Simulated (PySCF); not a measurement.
A molecule has these computed properties:

dipole moment (M06-2X/def2-TZVPD, PySCF; gas phase, geometry B3LYP-D3(BJ)/def2-TZVP): 0.09 D
mean static polarisability (PBE/def2-TZVPD, PySCF; gas phase, geometry B3LYP-D3(BJ)/def2-TZVP): 66.1 bohr³
mean static polarisability (M06-2X/def2-TZVPD, PySCF; gas phase, geometry B3LYP-D3(BJ)/def2-TZVP): 67.9 bohr³
dipole moment (B3LYP/def2-TZVPD, PySCF; gas phase, geometry B3LYP-D3(BJ)/def2-TZVP): 0.09 D
mean static polarisability (B3LYP/def2-TZVPD, PySCF; gas phase, geometry B3LYP-D3(BJ)/def2-TZVP): 66.5 bohr³
dipole moment (PBE/def2-TZVPD, PySCF; gas phase, geometry B3LYP-D3(BJ)/def2-TZVP): 0.10 D

Q: Which substance is it?
(A) CH2O (SMILES C=O)
(B) CdTe (SMILES [Cd]=[Te])
(C) CH3Cd (SMILES [CH3][Cd], multiplicity 2)
(D) C2H5Cd (SMILES C[CH2][Cd], multiplicity 2)

A: C, CH3Cd (SMILES [CH3][Cd], multiplicity 2). The others differ: CdTe (SMILES [Cd]=[Te]) has dipole moment 5.37 D (M06-2X/def2-TZVPD, PySCF; gas phase, geometry PBE0-D3(BJ)/def2-TZVP) and dipole moment 4.56 D (PBE/def2-TZVPD, PySCF; gas phase, geometry PBE0-D3(BJ)/def2-TZVP); C2H5Cd (SMILES C[CH2][Cd], multiplicity 2) has dipole moment 0.70 D (PBE/def2-TZVPD, PySCF; gas phase, geometry PBE0-D3(BJ)/def2-TZVP) and mean static polarisability 81.1 bohr³ (PBE/def2-TZVPD, PySCF; gas phase, geometry PBE0-D3(BJ)/def2-TZVP); CH2O (SMILES C=O) has dipole moment 2.38 D (B3LYP/def2-TZVPD, PySCF; gas phase, geometry r2SCAN-D4/def2-TZVPD) and dipole moment 2.44 D (M06-2X/def2-TZVPD, PySCF; gas phase, geometry PBE0-D3(BJ)/def2-TZVPD).
